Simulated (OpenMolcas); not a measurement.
# A workflow on BF (SMILES [B]F)

We compute a single-point energy (singlet BF, HF/ANO-S-MB), then the energy (singlet BF, CASSCF(4,5)/ANO-S-VDZP), then the energy (singlet BF, CASPT2(4,5)/ANO-S-VDZP), then a single-point energy (singlet BF, CASPT2(4,5)/ANO-S-VDZP) of BF. 

The calculation is run with OpenMolcas 26.06.

## (1) The system as given

BF has 2 atoms, charge 0, and is taken as a singlet. As SMILES, `[B]F`. The coordinates come from a PBE0-D4/def2-TZVP relaxation.

Bond lengths: B1–F2 1.263 Å.

## (2) A single-point energy at HF/ANO-S-MB (run 1)

The input, step1.inp:

```
* BF Hartree-Fock
>>> EXPORT MOLCAS_PRINT=2
&gateway
coord
2
bohr
B      0.00000000     0.00000000    -0.01766894
F      0.00000000     0.00000000     2.36922523
basis=ANO-S-MB
group=NoSym
&seward
&scf
prorbitals=0
```

Command:

```console
$ export MOLCAS_MEM=1860
$ pymolcas step1.inp > step1.log
```

Output:

```text
--- Start Module: gateway ---
[...]
--- Stop Module: gateway /rc=_RC_ALL_IS_WELL_ ---
--- Start Module: seward ---
[...]
      Basis functions           10
--- Stop Module: seward /rc=_RC_ALL_IS_WELL_ ---
--- Start Module: scf ---
[...]
       Convergence after   8 Iterations
[...]
::    Total SCF energy                               -123.9928067637
[...]
      Total spin, S                                     0.0000000000
[...]
      Total electronic charge=   14.000000
      Total            charge=   -0.000000
[...]
      Dipole Moment (debye):
      Origin of the operator (angstrom)=    0.0000    0.0000    0.7903
                   X=  6.0019E-16               Y=  1.0858E-15               Z=  6.7320E-01           Total=  6.7320E-01
      Quadrupole Moment (debye*angstrom):
[...]
--- Stop Module: scf /rc=_RC_ALL_IS_WELL_ ---
[...]
```

Run time: 1.7 s. Hardware: 1 thread of Arm Neoverse V1, shared host; peak memory 0.37 GiB.

## (3) A single-point energy at CASSCF(4,5)/ANO-S-VDZP (RICD fitting) (run 2)

The input, step2.input:

```
&gateway
 coord
 2
 bohr
 B      0.00000000     0.00000000    -0.01766894
 F      0.00000000     0.00000000     2.36922523
 basis=ANO-S-MB
 group=NoSym

&seward

&rasscf
 fileorb=$CurrDir/step1.ScfOrb
 spin=1
 nactel=4 0 0
 inactive=5
 ras2=5
 orblisting=Nothing
>>> COPY $Project.RunFile RUNFIL1
>>> COPY $Project.RasOrb INPORB

&gateway
 coord
 2
 bohr
 B      0.00000000     0.00000000    -0.01766894
 F      0.00000000     0.00000000     2.36922523
 basis=ANO-S-VDZP
 group=NoSym
 ricd

&seward
>>> COPY $Project.RunFile RUNFIL2

&expbas

&rasscf
 fileorb=$Project.ExpOrb
 spin=1
 nactel=4 0 0
 inactive=5
 ras2=5
 orblisting=Nothing
 orbappear=Compact
```

Command:

```console
$ export MOLCAS_MEM=1860
$ pymolcas step2.input > step2.log
```

Output:

```text
--- Start Module: gateway ---
[...]
--- Stop Module: gateway /rc=_RC_ALL_IS_WELL_ ---
[...]
      Basis functions           10
[...]
      Number of active orbitals                  5
[...]
      Spin quantum number                      0.0
[...]
      Active orbitals                            5
[...]
      Number of CSFs                            50
[...]
      Number of root(s) required                 1
[...]
      Convergence after  9 iterations
[...]
      printout of CI-coefficients larger than  0.05 for root  1
      energy=    -124.019830
      conf/sym  11111     Coeff  Weight
             1  22000  -0.97830 0.95707
             8  20200   0.12896 0.01663
            10  20020   0.13734 0.01886
            20  02200   0.05132 0.00263
            27  uud0d   0.05281 0.00279
      Natural orbitals and occupation numbers for root  1
      sym 1:   1.990469   1.923099   0.042413   0.038235   0.005784
      ************************************************************************************************************************
      *                                                    Final results                                                     *
[...]
::    RASSCF root number  1 Total energy:   -124.01983013
[...]
      Basis functions           28
[...]
--- Start Module: expbas ---
[...]
--- Stop Module: expbas /rc=_RC_ALL_IS_WELL_ ---
--- Start Module: rasscf ---
[...]
      Convergence after 13 iterations
[...]
      Natural orbitals and occupation numbers for root  1
      sym 1:   1.998203   1.876156   0.057659   0.056555   0.011427
      ************************************************************************************************************************
      *                                                    Final results                                                     *
[...]
::    RASSCF root number  1 Total energy:   -124.15906641
[...]
      Total electronic charge=   14.000000
      Total            charge=   -0.000000
[...]
      Dipole Moment (debye):
      Origin of the operator (angstrom)=    0.0000    0.0000    0.7903
                   X= -8.7338E-08               Y=  1.0621E-08               Z=  4.6561E-01           Total=  4.6561E-01
      Quadrupole Moment (debye*angstrom):
[...]
--- Stop Module: rasscf /rc=_RC_ALL_IS_WELL_ ---
[...]
```

Wall time 3.9 s (1 thread of Arm Neoverse V1, shared host); peak memory 0.37 GiB.

## (4) The energy at CASPT2(4,5)/ANO-S-VDZP (RICD fitting, ipea shift 0.25 Eh, pt2 variant SS) (run 3)

The input, step3.inp:

```
&GATEWAY
COORD
2
bohr
B      0.00000000     0.00000000    -0.01766894
F      0.00000000     0.00000000     2.36922523
BASIS
ANO-S-VDZP
GROUP
NoSym
RICD
&SEWARD
&RASSCF
FILEORB
$CurrDir/step2.RasOrb
SPIN
1
NACTEL
4 0 0
INACTIVE
5
RAS2
5
ORBLISTING
Nothing
ORBAPPEAR
Compact
&CASPT2
IMAGINARY
0.2
```

Command:

```console
$ export MOLCAS_MEM=1860
$ pymolcas step3.inp > step3.log
```

Output:

```text
--- Start Module: gateway ---
[...]
--- Stop Module: gateway /rc=_RC_ALL_IS_WELL_ ---
[...]
      Basis functions           28
[...]
--- Start Module: rasscf ---
[...]
      Number of active orbitals                  5
[...]
      Spin quantum number                      0.0
[...]
      Active orbitals                            5
[...]
      Number of CSFs                            50
[...]
      Number of root(s) required                 1
[...]
      Convergence after  4 iterations
[...]
      printout of CI-coefficients larger than  0.05 for root  1
      energy=    -124.159066
      conf/sym  11111     Coeff  Weight
             1  22000  -0.96810 0.93721
             8  20200   0.16716 0.02794
            10  20020   0.16809 0.02826
            13  20002   0.07248 0.00525
      Natural orbitals and occupation numbers for root  1
      sym 1:   1.998203   1.876156   0.057659   0.056556   0.011427
      ************************************************************************************************************************
      *                                                    Final results                                                     *
[...]
::    RASSCF root number  1 Total energy:   -124.15906641
[...]
      Total electronic charge=   14.000000
      Total            charge=   -0.000000
[...]
      Dipole Moment (debye):
      Origin of the operator (angstrom)=    0.0000    0.0000    0.7903
                   X= -6.5528E-08               Y=  5.9897E-09               Z=  4.6562E-01           Total=  4.6562E-01
      Quadrupole Moment (debye*angstrom):
[...]
--- Stop Module: rasscf /rc=_RC_ALL_IS_WELL_ ---
--- Start Module: caspt2 ---
[...]
      E2 (Variational):          -0.2289284245
      Total energy:            -124.3879948343
[...]
      Reference weight:           0.94601
[...]
::    CASPT2 Root  1     Total energy:   -124.38799483
[...]
--- Stop Module: caspt2 /rc=_RC_ALL_IS_WELL_ ---
[...]
```

It took 1.9 s on 1 thread of Arm Neoverse V1, shared host; peak memory 0.083 GiB.

## (5) The distorted shape: the energy at CASPT2(4,5)/ANO-S-VDZP (RICD fitting, ipea shift 0.25 Eh, pt2 variant SS) (run 4)

The input, step4.inp:

```
>>> EXPORT MOLCAS_PRINT=2

&GATEWAY
 Coord
 2
 angstrom
 B        0.000000       0.000000      -1.903960
 F        0.000000       0.000000       1.253740
 Basis = ANO-S-VDZP
 Group = NoSym
 RICD

&SEWARD

&RASSCF
 FileOrb = $CurrDir/step2.RasOrb
 Spin = 1
 Nactel = 4 0 0
 Inactive = 5
 Ras2 = 5
 OrbListing = Nothing
 OrbAppear = Compact

&CASPT2
 Imaginary = 0.2
```

Command:

```console
$ export MOLCAS_MEM=1860
$ pymolcas step4.inp > step4.log
```

Output:

```text
--- Start Module: gateway ---
[...]
--- Stop Module: gateway /rc=_RC_ALL_IS_WELL_ ---
[...]
      Basis functions           28
[...]
--- Start Module: rasscf ---
[...]
      Number of active orbitals                  5
[...]
      Spin quantum number                      0.0
[...]
      Active orbitals                            5
[...]
      Number of CSFs                            50
[...]
      Number of root(s) required                 1
[...]
      Convergence after 19 iterations
[...]
      printout of CI-coefficients larger than  0.05 for root  1
      energy=    -123.918003
      conf/sym  11111     Coeff  Weight
             1  22000  -0.95891 0.91950
             8  20200   0.17074 0.02915
            10  20020   0.17075 0.02915
            13  20002   0.14892 0.02218
      Natural orbitals and occupation numbers for root  1
      sym 1:   1.999986   1.839021   0.058313   0.058309   0.044370
      ************************************************************************************************************************
      *                                                    Final results                                                     *
[...]
::    RASSCF root number  1 Total energy:   -123.91800304
[...]
      Total electronic charge=   14.000000
      Total            charge=   -0.000000
[...]
      Dipole Moment (debye):
      Origin of the operator (angstrom)=    0.0000    0.0000    0.0952
                   X=  1.8775E-06               Y= -2.4173E-07               Z= -1.2923E+01           Total=  1.2923E+01
      Quadrupole Moment (debye*angstrom):
[...]
--- Stop Module: rasscf /rc=_RC_ALL_IS_WELL_ ---
[...]
--- Start Module: caspt2 ---
[...]
      E2 (Variational):          -0.2356672450
      Total energy:            -124.1536702854
[...]
      Reference weight:           0.93333
[...]
::    CASPT2 Root  1     Total energy:   -124.15367029
[...]
--- Stop Module: caspt2 /rc=_RC_ALL_IS_WELL_ ---
[...]
```

Run time: 2.7 s. Hardware: 1 thread of Arm Neoverse V1, shared host; peak memory 0.083 GiB.

## (6) All runs side by side

```tsv
run	level	integral approximation	active rule	partner	energy (Eh)	dipole moment (D) of the reference	wall time
1	HF/ANO-S-MB	none	–	base	-123.992807	0.67	1.7 s
2	CASSCF(4,5)/ANO-S-VDZP (RICD fitting)	RICD	frontier window	base	-124.159066	0.47	3.9 s
3	CASPT2(4,5)/ANO-S-VDZP (RICD fitting, ipea shift 0.25 Eh, pt2 variant SS)	RICD	frontier window	base	-124.387995	0.47	1.9 s
4	CASPT2(4,5)/ANO-S-VDZP (RICD fitting, ipea shift 0.25 Eh, pt2 variant SS)	RICD	frontier window	B1–F2 3.16 Å	–	–	2.7 s
```

## (7) What came out

```
                                                     quantity          value
                  run 3, CASPT2(4,5)/ANO-S-VDZP: total energy  -124.38799 Eh
run 3, CASPT2(4,5)/ANO-S-VDZP: dipole moment (CASSCF density)         0.47 D
```

**Reading.** In run 1 the basis is minimal, so the values are rough. All runs together took 10 s, the longest 3.9 s. 1 of the 4 runs ended normally but are set aside, since settings or state are in doubt.
